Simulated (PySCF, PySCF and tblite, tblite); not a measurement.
# C5H10O: conformers and averaged spectra, part 2 of 4

PySCF and tblite. Atoms count from 0. Earlier steps stand in the parts before.

## Step 9: Shieldings, conformer 2: WP04/pcSseg-1 in chloroform

What the job is given:

```
{"job": {"xc": "WP04", "basis": "pcSseg-1", "solvent": "chloroform", "kind": "nmr", "pop": false}, "charge": 0, "multiplicity": 1}
O      1.661961    -0.682471     0.917387
C      0.960880    -0.533382    -0.299349
C      0.577180     0.927958    -0.541030
C     -0.601707     1.126033     0.405873
C     -1.421919    -0.151379     0.198726
C     -0.387379    -1.247973    -0.137643
H      2.472090    -0.165998     0.856809
H      1.549836    -0.952714    -1.137394
H      1.418581     1.619756    -0.371367
H      0.254626     1.055529    -1.588827
H     -0.223298     1.167225     1.439381
H     -1.172885     2.047485     0.218088
H     -2.040904    -0.403181     1.072292
H     -2.113516    -0.013502    -0.648143
H     -0.657130    -1.788204    -1.057248
H     -0.284013    -1.996240     0.661038
```

Output:

```text
coarse grid: 12720 points
cycle   1  E = -278.0922332091  dE =  5.595e-01  |g| = 1.010e+00  |ddm| = 3.500e+00
cycle   2  E = -277.8411565035  dE =  2.511e-01  |g| = 1.504e+00  |ddm| = 1.970e+00
cycle   3  E = -278.2897686613  dE = -4.486e-01  |g| = 1.180e-01  |ddm| = 1.396e+00
cycle   4  E = -278.2916037187  dE = -1.835e-03  |g| = 6.489e-02  |ddm| = 1.236e-01
cycle   5  E = -278.2925600438  dE = -9.563e-04  |g| = 1.057e-02  |ddm| = 5.562e-02
cycle   6  E = -278.2925830185  dE = -2.297e-05  |g| = 1.601e-03  |ddm| = 9.565e-03
cycle   7  E = -278.2925834425  dE = -4.240e-07  |g| = 7.293e-04  |ddm| = 1.517e-03
final grid: 120968 points
cycle   8  E = -278.3628279226  dE = -7.390e-05  |g| = 8.575e-03  |ddm| = 3.921e-02
cycle   9  E = -278.3628087211  dE =  1.920e-05  |g| = 1.269e-02  |ddm| = 1.611e-02
cycle  10  E = -278.3628455381  dE = -3.682e-05  |g| = 8.326e-04  |ddm| = 9.448e-03
cycle  11  E = -278.3628456348  dE = -9.664e-08  |g| = 4.186e-04  |ddm| = 8.164e-04
cycle  12  E = -278.3628456663  dE = -3.151e-08  |g| = 4.975e-05  |ddm| = 3.088e-04
cycle  13  E = -278.3628456667  dE = -4.803e-10  |g| = 5.608e-06  |ddm| = 5.086e-05
converged SCF energy = -278.3628456667

GIAO shielding tensors (ppm)
atom      isotropic    diamagn.    paramagn.     s11        s22        s33       span
  0 O      264.246     393.416    -129.170    192.772    249.561    350.407    157.634
  1 C       94.187     247.205    -153.018     74.914     89.528    118.119     43.204
  2 C      130.999     250.423    -119.424    111.853    133.250    147.893     36.040
  3 C      143.554     248.884    -105.329    119.274    151.630    159.759     40.485
  4 C      144.025     248.725    -104.700    118.493    153.325    160.257     41.763
  5 C      136.081     248.871    -112.790    113.640    134.780    159.824     46.184
  6 H       31.083      32.134      -1.051     22.166     27.222     43.860     21.693
  7 H       27.503      30.742      -3.238     23.604     26.719     32.187      8.583
  8 H       30.132      31.238      -1.106     26.605     27.869     35.921      9.316
  9 H       30.331      31.816      -1.485     26.778     27.873     36.344      9.566
 10 H       29.838      31.238      -1.401     26.279     27.944     35.290      9.011
 11 H       30.124      29.620       0.504     25.843     27.678     36.852     11.008
 12 H       29.863      29.381       0.482     25.706     27.507     36.376     10.670
 13 H       30.244      30.273      -0.029     25.568     28.348     36.818     11.250
 14 H       29.832      30.156      -0.323     25.374     28.165     35.957     10.583
 15 H       29.999      29.974       0.025     26.020     28.607     35.371      9.350
```

Run time: 14 s. Hardware: 1 thread of Arm Neoverse V1, shared host; peak memory 0.97 GiB.

Key values: HOMO -8.80 eV, LUMO -0.15 eV; dipole 1.88 D.

## Step 10: Single-point energy, conformer 2: PBE0/def2-TZVP in chloroform

The job, as its differences from that of step 9:

```diff
@@ -1,2 +1,2 @@
-{"job": {"xc": "WP04", "basis": "pcSseg-1", "solvent": "chloroform", "kind": "nmr", "pop": false}, "charge": 0, "multiplicity": 1}
+{"job": {"xc": "PBE0", "basis": "def2-TZVP", "solvent": "chloroform", "kind": "sp"}, "charge": 0, "multiplicity": 1}
 O      1.661961    -0.682471     0.917387
```

Output:

```text
coarse grid: 12720 points
cycle   1  E = -271.4831055853  dE =  6.531e-01  |g| = 6.695e-01  |ddm| = 2.842e+00
cycle   2  E = -271.4011714165  dE =  8.193e-02  |g| = 9.517e-01  |ddm| = 2.777e+00
cycle   3  E = -271.5723193384  dE = -1.711e-01  |g| = 6.613e-02  |ddm| = 2.100e+00
cycle   4  E = -271.5728873834  dE = -5.680e-04  |g| = 3.775e-02  |ddm| = 8.843e-02
cycle   5  E = -271.5731986769  dE = -3.113e-04  |g| = 6.716e-03  |ddm| = 3.664e-02
cycle   6  E = -271.5732081060  dE = -9.429e-06  |g| = 1.370e-03  |ddm| = 6.740e-03
final grid: 120968 points
cycle   7  E = -271.5605026427  dE = -8.248e-05  |g| = 1.067e-02  |ddm| = 1.035e-01
cycle   8  E = -271.5604806484  dE =  2.199e-05  |g| = 1.482e-02  |ddm| = 2.026e-02
cycle   9  E = -271.5605277130  dE = -4.706e-05  |g| = 8.534e-04  |ddm| = 1.166e-02
cycle  10  E = -271.5605278133  dE = -1.002e-07  |g| = 4.294e-04  |ddm| = 1.547e-03
cycle  11  E = -271.5605278486  dE = -3.533e-08  |g| = 5.844e-05  |ddm| = 6.801e-04
cycle  12  E = -271.5605278493  dE = -6.868e-10  |g| = 8.412e-06  |ddm| = 8.049e-05
converged SCF energy = -271.5605278493
```

It took 14 s on 1 thread of Arm Neoverse V1, shared host; peak memory 0.94 GiB.

In short: HOMO -7.68 eV, LUMO 1.17 eV; dipole 1.81 D.

## Step 11: Shieldings, conformer 3: WP04/pcSseg-1 in chloroform

What the job is given:

```
{"job": {"xc": "WP04", "basis": "pcSseg-1", "solvent": "chloroform", "kind": "nmr", "pop": false}, "charge": 0, "multiplicity": 1}
O      2.232278     0.189715     0.262991
C      1.040173     0.026421    -0.469560
C      0.487494     1.412931    -0.855090
C     -0.840790     1.566254    -0.109959
C     -1.352209     0.131111    -0.004729
C     -0.085291    -0.643584     0.345064
H      2.578378    -0.685729     0.464623
H      1.241550    -0.559974    -1.387540
H      1.228950     2.184273    -0.602600
H      0.321057     1.461871    -1.942460
H     -0.663854     1.965458     0.902915
H     -1.543087     2.249735    -0.610512
H     -2.159399     0.000423     0.732030
H     -1.746921    -0.200669    -0.981288
H     -0.164019    -1.728501     0.174303
H      0.158660    -0.486774     1.409395
```

Output:

```text
coarse grid: 12720 points
cycle   1  E = -278.0929786013  dE =  5.513e-01  |g| = 1.004e+00  |ddm| = 3.507e+00
cycle   2  E = -277.8702144134  dE =  2.228e-01  |g| = 1.456e+00  |ddm| = 1.878e+00
cycle   3  E = -278.2878565764  dE = -4.176e-01  |g| = 1.150e-01  |ddm| = 1.290e+00
cycle   4  E = -278.2895672836  dE = -1.711e-03  |g| = 6.393e-02  |ddm| = 1.167e-01
cycle   5  E = -278.2905048768  dE = -9.376e-04  |g| = 8.817e-03  |ddm| = 5.363e-02
cycle   6  E = -278.2905211045  dE = -1.623e-05  |g| = 1.317e-03  |ddm| = 8.432e-03
cycle   7  E = -278.2905213846  dE = -2.801e-07  |g| = 6.251e-04  |ddm| = 1.288e-03
final grid: 120968 points
cycle   8  E = -278.3621137440  dE = -7.220e-05  |g| = 8.160e-03  |ddm| = 3.533e-02
cycle   9  E = -278.3620972214  dE =  1.652e-05  |g| = 1.184e-02  |ddm| = 1.527e-02
cycle  10  E = -278.3621300052  dE = -3.278e-05  |g| = 9.559e-04  |ddm| = 8.918e-03
cycle  11  E = -278.3621301403  dE = -1.351e-07  |g| = 4.157e-04  |ddm| = 8.825e-04
cycle  12  E = -278.3621301703  dE = -2.999e-08  |g| = 5.691e-05  |ddm| = 3.116e-04
cycle  13  E = -278.3621301709  dE = -6.142e-10  |g| = 8.690e-06  |ddm| = 5.076e-05
converged SCF energy = -278.3621301709

GIAO shielding tensors (ppm)
atom      isotropic    diamagn.    paramagn.     s11        s22        s33       span
  0 O      260.744     391.497    -130.753    224.938    260.078    297.217     72.279
  1 C       94.614     247.439    -152.825     62.996     92.418    128.427     65.431
  2 C      134.524     249.313    -114.789    106.494    140.029    157.051     50.557
  3 C      142.221     249.232    -107.011    120.934    148.072    157.659     36.725
  4 C      140.638     249.465    -108.826    114.850    150.042    157.024     42.174
  5 C      129.862     250.625    -120.763    103.324    132.690    153.573     50.249
  6 H       30.531      31.773      -1.242     21.658     27.366     42.570     20.912
  7 H       27.456      31.572      -4.116     24.230     27.007     31.131      6.901
  8 H       29.960      29.247       0.713     26.168     28.653     35.060      8.892
  9 H       29.793      29.972      -0.179     25.486     28.367     35.526     10.040
 10 H       30.021      30.809      -0.787     26.541     27.898     35.625      9.084
 11 H       30.088      28.644       1.443     25.957     27.520     36.785     10.828
 12 H       29.953      29.999      -0.046     25.866     27.296     36.698     10.832
 13 H       30.345      31.397      -1.052     26.641     28.053     36.341      9.700
 14 H       29.639      31.660      -2.021     26.114     28.056     34.746      8.632
 15 H       30.277      32.508      -2.231     26.843     29.344     34.644      7.801
```

It took 14 s on 1 thread of Arm Neoverse V1, shared host; peak memory 0.97 GiB.

Key values: HOMO -8.70 eV, LUMO -0.10 eV; dipole 1.89 D.

## Step 12: Single-point energy, conformer 3: PBE0/def2-TZVP in chloroform

The job, as its differences from that of step 11:

```diff
@@ -1,2 +1,2 @@
-{"job": {"xc": "WP04", "basis": "pcSseg-1", "solvent": "chloroform", "kind": "nmr", "pop": false}, "charge": 0, "multiplicity": 1}
+{"job": {"xc": "PBE0", "basis": "def2-TZVP", "solvent": "chloroform", "kind": "sp"}, "charge": 0, "multiplicity": 1}
 O      2.232278     0.189715     0.262991
```

Output:

```text
coarse grid: 12720 points
cycle   1  E = -271.4822439576  dE =  6.463e-01  |g| = 6.651e-01  |ddm| = 2.779e+00
cycle   2  E = -271.4100158335  dE =  7.223e-02  |g| = 9.247e-01  |ddm| = 2.494e+00
cycle   3  E = -271.5700708639  dE = -1.601e-01  |g| = 6.621e-02  |ddm| = 1.849e+00
cycle   4  E = -271.5706123993  dE = -5.415e-04  |g| = 3.948e-02  |ddm| = 8.803e-02
cycle   5  E = -271.5709579465  dE = -3.455e-04  |g| = 5.756e-03  |ddm| = 3.783e-02
cycle   6  E = -271.5709649342  dE = -6.988e-06  |g| = 1.176e-03  |ddm| = 5.308e-03
final grid: 120968 points
cycle   7  E = -271.5594760619  dE = -8.429e-05  |g| = 1.008e-02  |ddm| = 8.352e-02
cycle   8  E = -271.5594569982  dE =  1.906e-05  |g| = 1.387e-02  |ddm| = 1.888e-02
cycle   9  E = -271.5594984592  dE = -4.146e-05  |g| = 9.583e-04  |ddm| = 1.115e-02
cycle  10  E = -271.5594985957  dE = -1.365e-07  |g| = 4.148e-04  |ddm| = 1.754e-03
cycle  11  E = -271.5594986287  dE = -3.304e-08  |g| = 6.346e-05  |ddm| = 6.030e-04
cycle  12  E = -271.5594986296  dE = -8.271e-10  |g| = 7.505e-06  |ddm| = 7.688e-05
converged SCF energy = -271.5594986296
```

Run time: 15 s. Hardware: 1 thread of Arm Neoverse V1, shared host; peak memory 0.95 GiB.

Key values: HOMO -7.56 eV, LUMO 1.23 eV; dipole 1.82 D.

## Step 13: Couplings, conformer 1: B3LYP/pcSseg-1+pcJ-1

What the job is given:

```
{"job": {"xc": "B3LYP", "basis": {"default": "pcSseg-1", "H": "pcJ-1"}, "nuclei": ["H", "F", "P", "Si", "B"], "kind": "j"}, "charge": 0, "multiplicity": 1}
O     -1.766023     1.105786    -0.504459
C     -0.867507     0.681608     0.495136
C      0.584439     1.134451     0.216419
C      1.346096    -0.115673    -0.275988
C      0.264733    -1.176576    -0.508803
C     -0.771177    -0.845124     0.561922
H     -1.464759     0.744886    -1.345710
H     -1.259393     1.111239     1.428941
H      0.558019     1.941903    -0.531550
H      1.051244     1.560910     1.116799
H      1.959241     0.075916    -1.169792
H      2.036635    -0.469987     0.507002
H     -0.180492    -1.063971    -1.514571
H      0.645698    -2.207188    -0.454436
H     -0.390120    -1.152578     1.550663
H     -1.754234    -1.316655     0.417016
```

Output:

```text
coarse grid: 12720 points
cycle   1  E = -271.5925276181  dE =  6.048e-01  |g| = 7.311e-01  |ddm| = 2.978e+00
cycle   2  E = -271.4850002864  dE =  1.075e-01  |g| = 1.060e+00  |ddm| = 1.529e+00
cycle   3  E = -271.6989376205  dE = -2.139e-01  |g| = 9.047e-02  |ddm| = 1.023e+00
cycle   4  E = -271.7001838539  dE = -1.246e-03  |g| = 4.361e-02  |ddm| = 9.794e-02
cycle   5  E = -271.7006087935  dE = -4.249e-04  |g| = 9.202e-03  |ddm| = 4.352e-02
cycle   6  E = -271.7006264276  dE = -1.763e-05  |g| = 1.703e-03  |ddm| = 1.037e-02
cycle   7  E = -271.7006270623  dE = -6.348e-07  |g| = 4.559e-04  |ddm| = 1.843e-03
final grid: 120968 points
cycle   8  E = -271.7608426260  dE = -4.730e-05  |g| = 5.929e-03  |ddm| = 2.563e-02
cycle   9  E = -271.7608343014  dE =  8.325e-06  |g| = 8.414e-03  |ddm| = 1.172e-02
cycle  10  E = -271.7608512999  dE = -1.700e-05  |g| = 6.679e-04  |ddm| = 7.127e-03
cycle  11  E = -271.7608513615  dE = -6.158e-08  |g| = 3.289e-04  |ddm| = 7.382e-04
cycle  12  E = -271.7608513796  dE = -1.813e-08  |g| = 4.989e-05  |ddm| = 2.643e-04
cycle  13  E = -271.7608513801  dE = -4.718e-10  |g| = 8.321e-06  |ddm| = 5.604e-05
converged SCF energy = -271.7608513801

Indirect spin-spin couplings (Hz)
  i      j    bonds     total        FC       PSO       DSO        SD
  6 H    7 H    3     17.071    17.619     3.865    -4.413         -
  6 H    8 H    4     -0.465    -0.536    -1.078     1.149         -
  6 H    9 H    4     -0.899    -0.534     1.637    -2.003         -
  6 H   11 H    5     -0.238    -0.038     1.091    -1.291         -
  6 H   13 H    5     -0.156    -0.064     0.659    -0.751         -
  6 H   14 H    4     -0.971    -0.597     1.691    -2.066         -
  6 H   15 H    4     -0.373    -0.277    -0.234     0.137         -
  7 H    8 H    3      0.607     0.853     1.172    -1.418         -
  7 H    9 H    3      7.603     7.534    -0.493     0.561         -
  7 H   10 H    4     -0.809    -0.523     1.650    -1.937         -
  7 H   11 H    4     -0.246    -0.045     0.862    -1.062         -
  7 H   12 H    4     -0.926    -0.585     1.601    -1.942         -
  7 H   13 H    4      0.181     0.446     1.579    -1.844         -
  7 H   14 H    3      5.847     5.822    -0.258     0.283         -
  7 H   15 H    3      0.543     0.695     0.692    -0.845         -
  8 H    9 H    2    -17.092   -17.117     1.885    -1.861         -
  8 H   10 H    3     11.157    11.129    -0.307     0.335         -
  8 H   11 H    3      8.885     9.221     1.839    -2.175         -
  8 H   12 H    4     -0.428    -0.332     0.100    -0.196         -
  8 H   13 H    4     -1.077    -0.808     1.587    -1.857         -
  8 H   15 H    4      1.738     2.034     1.534    -1.830         -
  9 H   10 H    3      2.365     2.650     1.353    -1.638         -
  9 H   11 H    3     13.832    13.780    -0.487     0.539         -
  9 H   12 H    4     -0.958    -0.658     1.637    -1.937         -
  9 H   13 H    4      0.341     0.588     1.360    -1.608         -
  9 H   14 H    4      0.267     0.320    -0.113     0.061         -
  9 H   15 H    4     -0.758    -0.471     1.567    -1.854         -
 10 H   11 H    2    -14.843   -14.821     1.999    -2.020         -
 10 H   12 H    3      8.443     8.462    -0.136     0.117         -
 10 H   13 H    3      0.338     0.551     0.889    -1.102         -
 10 H   14 H    4     -0.514    -0.238     1.534    -1.810         -
 10 H   15 H    4      1.514     1.768     1.602    -1.856         -
 11 H   12 H    3     14.080    14.466     2.154    -2.541         -
 11 H   13 H    3      8.075     8.094    -0.103     0.084         -
 11 H   14 H    4     -0.204    -0.284    -0.801     0.881         -
 11 H   15 H    4     -0.825    -0.559     1.468    -1.734         -
 12 H   13 H    2    -14.565   -14.580     1.892    -1.878         -
 12 H   14 H    3     15.895    16.298     2.236    -2.639         -
 12 H   15 H    3      6.094     6.128     0.023    -0.057         -
 13 H   14 H    3      6.967     7.023     0.097    -0.153         -
 13 H   15 H    3      0.529     0.699     0.722    -0.892         -
 14 H   15 H    2    -14.225   -14.228     1.962    -1.960         -
```

Run time: 25 s. Hardware: 1 thread of Arm Neoverse V1, shared host; peak memory 0.96 GiB.

Key values: HOMO -7.27 eV, LUMO 0.71 eV; dipole 1.76 D.

## Step 14: Couplings, conformer 2: B3LYP/pcSseg-1+pcJ-1

What the job is given:

```
{"job": {"xc": "B3LYP", "basis": {"default": "pcSseg-1", "H": "pcJ-1"}, "nuclei": ["H", "F", "P", "Si", "B"], "kind": "j"}, "charge": 0, "multiplicity": 1}
O      1.661961    -0.682471     0.917387
C      0.960880    -0.533382    -0.299349
C      0.577180     0.927958    -0.541030
C     -0.601707     1.126033     0.405873
C     -1.421919    -0.151379     0.198726
C     -0.387379    -1.247973    -0.137643
H      2.472090    -0.165998     0.856809
H      1.549836    -0.952714    -1.137394
H      1.418581     1.619756    -0.371367
H      0.254626     1.055529    -1.588827
H     -0.223298     1.167225     1.439381
H     -1.172885     2.047485     0.218088
H     -2.040904    -0.403181     1.072292
H     -2.113516    -0.013502    -0.648143
H     -0.657130    -1.788204    -1.057248
H     -0.284013    -1.996240     0.661038
```

Output:

```text
coarse grid: 12720 points
cycle   1  E = -271.5905497604  dE =  6.191e-01  |g| = 7.440e-01  |ddm| = 2.977e+00
cycle   2  E = -271.4574024087  dE =  1.331e-01  |g| = 1.121e+00  |ddm| = 1.630e+00
cycle   3  E = -271.7014414173  dE = -2.440e-01  |g| = 8.024e-02  |ddm| = 1.118e+00
cycle   4  E = -271.7023378943  dE = -8.965e-04  |g| = 4.357e-02  |ddm| = 9.494e-02
cycle   5  E = -271.7027597589  dE = -4.219e-04  |g| = 8.520e-03  |ddm| = 4.183e-02
cycle   6  E = -271.7027745786  dE = -1.482e-05  |g| = 1.810e-03  |ddm| = 8.848e-03
cycle   7  E = -271.7027752782  dE = -6.996e-07  |g| = 4.229e-04  |ddm| = 1.700e-03
final grid: 120968 points
cycle   8  E = -271.7623165647  dE = -5.094e-05  |g| = 5.707e-03  |ddm| = 2.953e-02
cycle   9  E = -271.7623087701  dE =  7.795e-06  |g| = 8.122e-03  |ddm| = 1.168e-02
cycle  10  E = -271.7623246338  dE = -1.586e-05  |g| = 4.440e-04  |ddm| = 6.809e-03
cycle  11  E = -271.7623246508  dE = -1.703e-08  |g| = 3.315e-04  |ddm| = 5.756e-04
cycle  12  E = -271.7623246697  dE = -1.885e-08  |g| = 4.474e-05  |ddm| = 2.644e-04
cycle  13  E = -271.7623246701  dE = -3.761e-10  |g| = 5.173e-06  |ddm| = 4.658e-05
converged SCF energy = -271.7623246701

Indirect spin-spin couplings (Hz)
  i      j    bonds     total        FC       PSO       DSO        SD
  6 H    7 H    3      0.668     0.846     0.607    -0.785         -
  6 H    8 H    4     -0.174    -0.430    -1.674     1.929         -
  6 H    9 H    4     -1.054    -0.800     1.268    -1.522         -
  6 H   12 H    5     -0.255     0.037     1.428    -1.721         -
  6 H   13 H    5     -0.225     0.064     1.628    -1.917         -
  6 H   14 H    4      2.136     2.488     2.095    -2.448         -
  6 H   15 H    4      0.907     1.282     2.434    -2.809         -
  7 H    8 H    3      0.631     0.788     0.669    -0.826         -
  7 H    9 H    3      3.883     3.864    -0.245     0.264         -
  7 H   10 H    4     -0.929    -0.599     1.607    -1.937         -
  7 H   11 H    4      0.409     0.673     1.593    -1.857         -
  7 H   12 H    4     -0.787    -0.503     1.663    -1.948         -
  7 H   13 H    4     -0.261    -0.051     0.934    -1.144         -
  7 H   14 H    3      6.696     6.631    -0.511     0.576         -
  7 H   15 H    3      0.241     0.479     1.109    -1.346         -
  8 H    9 H    2    -14.086   -14.113     1.911    -1.884         -
  8 H   10 H    3      5.988     6.017    -0.008    -0.022         -
  8 H   11 H    3      0.568     0.731     0.682    -0.845         -
  8 H   12 H    4      1.145     1.401     1.595    -1.851         -
  8 H   13 H    4     -0.856    -0.586     1.458    -1.728         -
  8 H   14 H    4     -0.724    -0.435     1.543    -1.832         -
  8 H   15 H    4      1.974     2.279     1.577    -1.882         -
  9 H   10 H    3     15.184    15.589     2.255    -2.661         -
  9 H   11 H    3      6.483     6.550     0.128    -0.195         -
  9 H   12 H    4     -0.626    -0.345     1.550    -1.830         -
  9 H   13 H    4     -0.202    -0.266    -0.732     0.796         -
  9 H   14 H    4      0.291     0.323    -0.231     0.198         -
 10 H   11 H    2    -13.018   -12.996     2.016    -2.038         -
 10 H   12 H    3      9.106     9.116    -0.194     0.184         -
 10 H   13 H    3     13.626    14.010     2.165    -2.549         -
 10 H   14 H    4     -0.837    -0.537     1.656    -1.956         -
 10 H   15 H    4     -0.410    -0.302     0.141    -0.248         -
 11 H   12 H    3      0.336     0.552     0.918    -1.135         -
 11 H   13 H    3      8.074     8.094    -0.113     0.093         -
 11 H   14 H    4      0.182     0.428     1.330    -1.576         -
 11 H   15 H    4     -1.007    -0.736     1.603    -1.874         -
 12 H   13 H    2    -14.417   -14.397     2.012    -2.032         -
 12 H   14 H    3      2.780     3.071     1.426    -1.717         -
 12 H   15 H    3     11.382    11.339    -0.353     0.397         -
 13 H   14 H    3     13.836    13.779    -0.516     0.572         -
 13 H   15 H    3      7.767     8.093     1.796    -2.122         -
 14 H   15 H    2    -15.926   -15.933     1.936    -1.928         -
```

Run time: 24 s. Hardware: 1 thread of Arm Neoverse V1, shared host; peak memory 0.96 GiB.

In short: HOMO -7.39 eV, LUMO 0.86 eV; dipole 1.50 D.

[end of part 2 of 4]
